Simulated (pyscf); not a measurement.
Single points on ωB97X-D3(BJ)/def2-SVP structures (PySCF, gas phase).

Question: H₃C–Sn(CH₃)(CH₃)–CH₃ + ammonia (NH₃) → methane (CH₄) + H₃C–Sn(CH₃)(CH₃)–NH₂
Surface: singlet. Broken: C–Sn, H–N. Formed: C–H, N–Sn. Give ΔE‡ and ΔE from HF/def2-TZVP, relative to the separated reactants.

Answer: ΔE‡ = 60.4 kcal/mol, ΔE = -7.2 kcal/mol. ωB97M-D3(BJ)/def2-TZVP gives 42.9 kcal/mol and -5.4 kcal/mol. Zero-point energy shifts the barrier by -1.6 kcal/mol. It is a four-centre exchange, with an imaginary mode of 1110i cm⁻¹. One saddle was located; it need not be the lowest between these sides. Elements past Kr carry the def2 core potentials, without spin-orbit coupling.
